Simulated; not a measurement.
Program: an electronic-structure code.

input.yaml

```yaml
crystal:
  periodic: [false, false, false]
  atoms:
    - { symbol: C, position_ang: [-1.510606, 1.500129, 1.284548] }
    - { symbol: C, position_ang: [-0.593823, 0.721286, 0.354566] }
    - { symbol: C, position_ang: [-0.057794, -0.437945, 0.647447] }
    - { symbol: C, position_ang: [0.86814, -1.273596, -0.234074] }
    - { symbol: C, position_ang: [1.176807, -0.677644, -1.620855] }
    - { symbol: H, position_ang: [-2.486206, 1.648224, 0.826091] }
    - { symbol: H, position_ang: [-1.096309, 2.483325, 1.497744] }
    - { symbol: H, position_ang: [-1.64975, 0.97545, 2.224316] }
    - { symbol: H, position_ang: [-0.40249, 1.195958, -0.599746] }
    - { symbol: H, position_ang: [-0.26865, -0.88993, 1.611148] }
    - { symbol: H, position_ang: [1.805069, -1.43114, 0.302046] }
    - { symbol: H, position_ang: [0.421912, -2.260563, -0.362689] }
    - { symbol: H, position_ang: [1.670006, 0.285227, -1.530969] }
    - { symbol: H, position_ang: [0.26789, -0.54465, -2.199423] }
    - { symbol: H, position_ang: [1.833905, -1.34483, -2.170651] }
basis:
  gaussian: { orbitals: STO-3G }
hamiltonian:
  xc: hf
neb:
  order_check: false
  images: 7
  f_tol: 0.05
  max_iterations: 8
  final_atoms:
    - { symbol: C, position_ang: [-1.60090427, 1.44042055, 1.24064551] }
    - { symbol: C, position_ang: [-0.63938026, 0.69000049, 0.33267889] }
    - { symbol: C, position_ang: [-0.01814898, -0.41423025, 0.66697255] }
    - { symbol: C, position_ang: [0.95701704, -1.21594959, -0.19229976] }
    - { symbol: C, position_ang: [1.20088975, -0.65948921, -1.60775376] }
    - { symbol: H, position_ang: [-2.58431843, 1.51553316, 0.78095868] }
    - { symbol: H, position_ang: [-1.24648314, 2.45303792, 1.4224501] }
    - { symbol: H, position_ang: [-1.70678805, 0.93763886, 2.19673247] }
    - { symbol: H, position_ang: [-0.4902416, 1.13532955, -0.64302893] }
    - { symbol: H, position_ang: [-0.18499466, -0.83847082, 1.65150842] }
    - { symbol: H, position_ang: [1.91002614, -1.27832719, 0.33471911] }
    - { symbol: H, position_ang: [0.58543328, -2.23833005, -0.27143655] }
    - { symbol: H, position_ang: [1.90094917, -1.29693784, -2.13961534] }
    - { symbol: H, position_ang: [1.61825141, 0.34172873, -1.56681705] }
    - { symbol: H, position_ang: [0.27679359, -0.62265331, -2.17621534] }
  initial_path: idpp
  optimiser: cg
```

Command:

```bash
$ dft run input.yaml --threads 1 --pin off --max-ram 2048MiB --backend cpu --events-out ev --progress --plain --runs-dir out
```

Problem. What happens when this is run?

Solution. The input was rejected before any iteration.

```
Error: YAML parse error: error: line 45 column 14: unknown variant `cg`, expected one of quadratic_models, fire, lbfgs
  --> <input>:45:14
   |
43 |     - { symbol: H, position_ang: [0.27679359, -0.62265331, -2.17621534] }
44 |   initial_path: idpp
45 |   optimiser: cg
   |              ^ unknown variant `cg`, expected one of quadratic_models, fire, lbfgs
```

The run behind this (15 atoms in its input) lasted 0.04 s of wall time on one thread of AMD EPYC 7R43 (Zen 3). The host was shared, so the time is rough. The program was a development build.
